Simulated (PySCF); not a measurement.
One of the candidates below gave these computed data.

All candidates are C4H5Cl.

- 1H NMR: chemical shifts (computed TMS as zero) by class: 6.89 (1 H), 2.12 (1 H), 1.23 (3 H) ppm [GIAO PBE0/pcSseg-1]
- UV, first state: lowest singlet excitation: 6.24 eV (199 nm, f = 0.115) [TDDFT wB97X-D/def2-SVPD]
- 13C NMR: chemical shifts (computed TMS as zero) by class: 142.9 (1 C), 116.4 (1 C), 27.3 (1 C), 24.7 (1 C) ppm [GIAO PBE0/pcSseg-1]
- Triplet: lowest triplet excitation (Tamm–Dancoff): 4.11 eV [TDA wB97X-D/def2-SVPD]
- Polarisability: 59.9 au [wB97X-D/def2-SVPD]
- Dipole: 1.17 D [wB97X-D/def2-SVPD]
- NMR, other nuclei: isotropic shieldings of nuclei other than C and H, by class: 776 (1 Cl) ppm [GIAO PBE0/pcSseg-1]
- Rotational structure: rotational constants A, B, C: 9.448, 2.405, 2.054 GHz [GFN2-xTB]

Gas-phase values; electronic properties from PySCF, density fitting. Levels stand in brackets. Isolated species at its GFN2-xTB geometry, gas phase. NMR classes are plain means over equivalent atoms (diastereotopic ones count apart unless rotation or inversion swaps them), as if these changed places fast.

Question: Which candidate is it?
A. `ClC=C1CC1`
B. `C=C=CCCl`
C. `C[C@H]1C=C1Cl`

Answer: C. It is `C[C@H]1C=C1Cl`. Numbering: `[CH3:1][C@H:2]1[CH:3]=[C:4]1[Cl:5]`. Its formula, C4H5Cl, gives 2 degrees of unsaturation: 1 ring and 1 π bond in the structure found. 4 carbons fall into 4 classes; from least to most shielded: vinylic C–Cl carbon [C4] (142.9 ppm), alkene CH carbon [C3] (116.4 ppm), allylic carbon [C2] (27.3 ppm), methyl carbon [C1] (24.7 ppm). Hydrogen classes from least to most shielded: 1 H on an alkene CH carbon, C3 (6.89 ppm), 1 H on an allylic carbon, C2 (2.12 ppm), 3 H on a methyl carbon, C1 (1.23 ppm, a mean of values up to 1.5 ppm apart in this geometry). The other shieldings belong to: 776 ppm, vinyl chlorine [Cl5]. The optimised geometry has point group C1 and is an asymmetric top.

The others, at the same levels:
- `C=C=CCCl` fails: its computed 13C shifts are 223.0 (1 C), 95.1 (1 C), 80.4 (1 C), 51.3 (1 C) ppm, 1H shifts are 5.58 (1 H), 5.11 (2 H), 4.20 (2 H) ppm and rotational constant A is 13.888 GHz (against 9.448 GHz).
- `ClC=C1CC1` fails: its computed 13C shifts are 130.7 (1 C), 122.8 (1 C), 9.2 (1 C), 7.1 (1 C) ppm, 1H shifts are 6.58 (1 H), 1.41 (2 H), 1.32 (2 H) ppm and rotational constant A is 14.424 GHz (against 9.448 GHz).

Each candidate is one conformer, not necessarily the lowest. Dipoles, sizes and rotational constants follow the conformer. The torsions of the flexible species, by atom-mapped SMILES:
- `[CH2:1]=[C:2]=[CH:3][CH2:4][Cl:5]`: C2–C3–C4–Cl5 -109°

Wall time of the runs with 10 atoms in the input: PBE0/pcSseg-1 NMR shielding (3 runs), 6.2 to 9.9 s each; TDDFT wB97X-D/def2-SVPD, 22 s. They ran on one thread of Arm Neoverse V1 or Arm Neoverse V2 (where recorded). Each time covers all that its run computed. Some hosts were shared with other jobs, which can slow a run.
